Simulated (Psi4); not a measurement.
# AlNH2Cl (SMILES [NH2][Al][Cl]): UB3LYP/aug-cc-pVDZ

What is the vertical doublet–quartet gap of AlNH2Cl at UB3LYP/aug-cc-pVDZ? 

Program for the calculation: Psi4 1.11.

2 further runs of the same task are left out: 2 set aside as unsound or not needed.

### 1 Starting point

AlNH2Cl: 5 atoms, total charge 0, spin state doublet. SMILES: `[NH2][Al][Cl]`. The coordinates come from a PBE0-D4/def2-TZVP relaxation. This is one conformer, not always the lowest.

Bond lengths: N1–Al2 1.765 Å, Al2–Cl3 2.116 Å, N1–H4 1.007 Å, N1–H5 1.009 Å. Angles: N1–Al2–Cl3 116.7°, Al2–N1–H4 124.9°, Al2–N1–H5 124.1°, H4–N1–H5 111.0°.

### 2 Energy and gradient at UB3LYP/aug-cc-pVDZ

File alclh2n.xyz:

```xyz
5
AlClH2N
N     -0.549400     0.461700    -0.232000
Al     0.402600    -0.291600     1.049100
Cl     1.907000    -1.649700     0.440800
H     -1.293600     1.123300    -0.083500
H     -0.416600     0.282700    -1.215900
```

File job.py:

```python
import psi4

psi4.set_memory(2200000000)
psi4.set_num_threads(1)
psi4.set_output_file('alclh2n.out', False)

with open('alclh2n.xyz') as f:
    atoms = ''.join(f.readlines()[2:])
m = psi4.geometry('0 2\n' + atoms + 'symmetry c1\nno_reorient\nno_com')

psi4.set_options({
    'basis': 'aug-cc-pVDZ',
    'reference': 'uks',
    'puream': True,
    'e_convergence': 1e-09,
    'd_convergence': 1e-08,
    'scf_type': 'pk',
    'dft_radial_points': 99,
    'dft_spherical_points': 590,
    'maxiter': 100,
})

E, wfn = psi4.gradient("B3LYP", return_wfn=True)
psi4.oeprop(wfn, "LOWDIN_CHARGES", "DIPOLE", "MULLIKEN_CHARGES", title="B3LYP")
print('gradient / Eh bohr^-1')
print(E.np.round(6))
print(f'energy = {wfn.energy():.10f} Eh')
```

On the command line:

```
python job.py
```

alclh2n.out:

```text
[...]
  Running in c1 symmetry.
[...]
  Nuclear repulsion =  119.524169334353630
[...]
  Multiplicity = 2
[...]
  Nalpha       = 20
  Nbeta        = 19
[...]
    Number of basis functions: 95
[...]
   @UKS iter   1:  -758.26528850000000   -9.39620e-02   1.02313e-02 ADIIS/DIIS
[...]
   @UKS iter  14:  -758.69954761818576   -1.93268e-12   3.85611e-09 DIIS
[...]
   @S^2 Observed:                7.515440794E-01
[...]
    Orbital Energies [Eh]
    ---------------------
    Alpha Occupied:
       1A   -101.525997     2A    -56.095558     3A    -14.319758
       4A     -9.445707     5A     -7.204966     6A     -7.200306
       7A     -7.200037     8A     -4.176236     9A     -2.730175
      10A     -2.729621    11A     -2.726629    12A     -0.846325
      13A     -0.808332    14A     -0.494804    15A     -0.457150
      16A     -0.386317    17A     -0.331622    18A     -0.328188
      19A     -0.278631    20A     -0.219484
    Alpha Virtual:
      21A     -0.043416    22A     -0.016039    23A     -0.001871
      24A      0.010613    25A      0.021491    26A      0.034085
[...]
  @UKS Final Energy:  -758.69954761818576
   => Energetics <=
    Nuclear Repulsion Energy =            119.5241693343536298
    One-Electron Energy =               -1286.3368701432095804
    Two-Electron Energy =                 452.1525619760652148
    DFT Exchange-Correlation Energy =     -44.0394087853949969
    Empirical Dispersion Energy =           0.0000000000000000
    VV10 Nonlocal Energy =                  0.0000000000000000
    Total Energy =                       -758.6995476181856475
[...]
  -Total Gradient:
     Atom            X                  Y                   Z
    ------   -----------------  -----------------  -----------------
       1        0.005257061872    -0.004202635991     0.006357603630
       2        0.001272629718    -0.002073096463    -0.015064057700
       3       -0.009899256670     0.008921185981     0.003802967388
       4        0.003815474614    -0.003373279772    -0.000381916038
       5       -0.000449886943     0.000730317972     0.005269751015
[...]
 Multipole Moments:
 ------------------------------------------------------------------------------------
     Multipole            Electronic (a.u.)      Nuclear  (a.u.)        Total (a.u.)
 ------------------------------------------------------------------------------------
 L = 1.  Multiply by 2.5417464519 to convert [e a0] to [Debye]
 Dipole X            :        -61.3374475           60.6541615           -0.6832860
 Dipole Y            :         51.9956317          -51.3963932            0.5992384
 Dipole Z            :        -34.4066031           34.4090782            0.0024750
 Magnitude           :                                                    0.9088303
[...]
  Mulliken Charges: (a.u.)
   Center  Symbol    Alpha    Beta     Spin     Total
       1     N     3.63847  3.64110 -0.00264 -0.27957
       2    AL     6.54183  5.63054  0.91129  0.82762
       3    CL     8.69921  8.62893  0.07028 -0.32813
       4     H     0.56584  0.55677  0.00907 -0.12260
       5     H     0.55466  0.54266  0.01201 -0.09732
   Total alpha = 20.00000, Total beta = 19.00000, Total charge = -0.00000
  Lowdin Charges: (a.u.)
   Center  Symbol    Alpha    Beta     Spin     Total
       1     N     3.63052  3.51077  0.11974 -0.14129
[...]
```

The script printed:

```text
gradient / Eh bohr^-1
[[ 0.005257 -0.004203  0.006358]
 [ 0.001273 -0.002073 -0.015064]
 [-0.009899  0.008921  0.003803]
 [ 0.003815 -0.003373 -0.000382]
 [-0.00045   0.00073   0.00527 ]]
energy = -758.6995476182 Eh
```

Run time: 38 s. Hardware: 1 thread of Intel Xeon 6975P-C (Granite Rapids), shared host; peak memory 1.2 GiB.

### 3 The quartet

File calc.inp:

```
memory 2200 MB

molecule m {
  0 4
  N     -0.549400     0.461700    -0.232000
  Al     0.402600    -0.291600     1.049100
  Cl     1.907000    -1.649700     0.440800
  H     -1.293600     1.123300    -0.083500
  H     -0.416600     0.282700    -1.215900
  symmetry c1
}

set {
  basis aug-cc-pVDZ
  reference uks
  puream true
  e_convergence 1e-09
  d_convergence 1e-08
  scf_type pk
  dft_radial_points 99
  dft_spherical_points 590
  maxiter 100
}

result, w = gradient('b3lyp', return_wfn=True)
print_variables()
```

On the command line:

```
psi4 calc.inp calc.out -n 1
```

calc.out:

```text
[...]
  Running in c1 symmetry.
[...]
  Nuclear repulsion =  119.524169334353630
[...]
  Multiplicity = 4
[...]
  Nalpha       = 21
  Nbeta        = 18
[...]
    Number of basis functions: 95
[...]
   @UKS iter   1:  -757.95485212603683    2.16474e-01   1.05512e-02 DIIS/ADIIS
[...]
   @UKS iter  17:  -758.50610065818444   -3.06954e-12   3.61784e-09 DIIS
[...]
   @S^2 Observed:                3.754906052E+00
[...]
    Orbital Energies [Eh]
    ---------------------
    Alpha Occupied:
       1A   -101.528823     2A    -56.066133     3A    -14.469684
       4A     -9.447949     5A     -7.206256     6A     -7.204798
       7A     -7.201960     8A     -4.151843     9A     -2.705643
      10A     -2.704789    11A     -2.703429    12A     -0.990278
      13A     -0.810336    14A     -0.614087    15A     -0.549966
      16A     -0.450583    17A     -0.394358    18A     -0.334386
      19A     -0.328595    20A     -0.212175    21A     -0.100422
    Alpha Virtual:
      22A     -0.050298    23A     -0.009594    24A      0.005997
      25A      0.012928    26A      0.020540    27A      0.027421
[...]
  @UKS Final Energy:  -758.50610065818444
   => Energetics <=
    Nuclear Repulsion Energy =            119.5241693343536298
    One-Electron Energy =               -1285.3331374586525726
    Two-Electron Energy =                 451.3024305573908919
    DFT Exchange-Correlation Energy =     -43.9995630912765634
    Empirical Dispersion Energy =           0.0000000000000000
    VV10 Nonlocal Energy =                  0.0000000000000000
    Total Energy =                       -758.5061006581845504
[...]
 Multipole Moments:
 ------------------------------------------------------------------------------------
     Multipole            Electronic (a.u.)      Nuclear  (a.u.)        Total (a.u.)
 ------------------------------------------------------------------------------------
 L = 1.  Multiply by 2.5417464519 to convert [e a0] to [Debye]
 Dipole X            :          2.3757214           -3.7462745           -1.3705531
 Dipole Y            :         -2.0145337            3.1189524            1.1044187
 Dipole Z            :          1.0795582           -2.6086102           -1.5290520
 Magnitude           :                                                    2.3315566
[...]
  -Total Gradient:
     Atom            X                  Y                   Z
    ------   -----------------  -----------------  -----------------
       1        0.036901097099    -0.028349386969     0.062926134603
       2       -0.030996425992     0.021338219773    -0.091649513756
       3       -0.016376681119     0.015265781204     0.014122392385
       4        0.010564967470    -0.009370515638    -0.001786381589
       5       -0.000098105289     0.001119281285     0.016369544187
[...]
```

Run time: 42 s. Hardware: 1 thread of Intel Xeon 6975P-C (Granite Rapids), shared host; peak memory 1.2 GiB.

### 4 Outcome

At UB3LYP/aug-cc-pVDZ:

| quantity | value |
| --- | --- |
| doublet: total energy | -758.69955 Eh |
| doublet: dipole moment | 2.31 D |
| doublet: HOMO energy (highest over α and β) | -5.97 eV |
| doublet: LUMO energy (lowest over α and β) | -3.09 eV |
| doublet: ⟨S²⟩ | 0.752 |
| doublet: largest force on an atom | 0.785 eV/Å |
| quartet: total energy | -758.50610 Eh |
| quartet: dipole moment | 5.93 D |
| quartet: HOMO energy (highest over α and β) | -2.73 eV |
| quartet: ⟨S²⟩ | 3.755 |
| quartet: largest force on an atom | 5.095 eV/Å |
| vertical energy of the quartet above the doublet | 5.264 eV |

**Reading.** At this shape the quartet lies 5.26 eV (121 kcal/mol) above the doublet. The largest force (doublet) is 0.78 eV/Å: the shape isn't a stationary point for this species at this level. Mulliken charges (doublet) run from -0.33 on Cl3 to +0.83 on Al2; in a basis this large or diffuse they mean little.
